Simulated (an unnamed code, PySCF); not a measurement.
Molecule: C$_{6}$H$_{11}$ (charge 0, doublet). It need not be the lowest isomer of its formula. 
Structure (B3LYP-D3(BJ)/def2-TZVP (unnamed code) minimum search):
```
C
C 1 1.3872
H 2 1.0845 1 116.97
C 1 1.3904 2 120.54 3 0.30
H 4 1.0842 1 117.59 2 -0.75
C 4 1.4929 5 117.69 1 178.95
H 6 1.0898 4 111.23 5 11.91
H 6 1.0945 7 107.79 4 -123.37
H 6 1.0980 7 107.14 8 -113.90
C 2 1.4954 3 117.13 1 179.93
H 10 1.0897 2 110.84 3 -2.14
H 10 1.0953 11 107.39 2 123.01
H 10 1.0960 11 107.26 12 114.09
C 1 1.5110 2 120.66 3 -179.96
H 14 1.0875 1 112.18 2 7.19
H 14 1.0920 15 107.86 1 -122.61
H 14 1.0933 15 107.69 16 -115.02
```
Charge 0, spin multiplicity 2.
Markedly spin-contaminated UHF reference, which strains HF, MP2 and, less, CCSD(T): C[CH]/C(C)=C/C.

Quantity: enthalpy of formation at 298 K (from the atomisation energy, B3LYP-D3(BJ)/def2-TZVP harmonic zero-point and thermal terms from PySCF, and the atoms' enthalpies of formation in the G2/97 table; no spin-orbit terms, and no core term in the frozen-core levels), in kcal/mol. Cores are frozen in the correlated levels unless marked. Open shells are spin-unrestricted. No spin-orbit coupling. Non-relativistic. The coupled-cluster limit lacks core correlation, which all-electron functionals hold. CBS(X,Y): correlation extrapolated as X^-3; Hartree-Fock from the larger set. The bracket is a focal-point correction in the basis named.

```csv
level,program,enthalpy of formation at 298 K (kcal/mol)
PBE0/def2-TZVP,unnamed code,10.7
PBE0/def2-TZVPD,unnamed code,10.5
r2SCANh/def2-TZVPD,unnamed code,20.4
MP2/6-31G,unnamed code,228.0
SCS-MP2/cc-pVDZ,unnamed code,133.6
CCSD/cc-pVTZ,unnamed code,79.3
"RI-MP2/CBS(cc-pVTZ,cc-pVQZ)+[CCSD(T)-MP2]/cc-pVTZ",unnamed code,23.8
```
